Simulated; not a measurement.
A geometry relaxed with PBE-D3(BJ)/def2-TZVP, charge 0, multiplicity 2:

```xyz
2

S      0.6786     0.0000     0.0000
H     -0.6786     0.0000     0.0000
```

Write the SMILES and the bond lengths and angles.

`[SH]`
Bond lengths (Å): S1–H2 1.357.
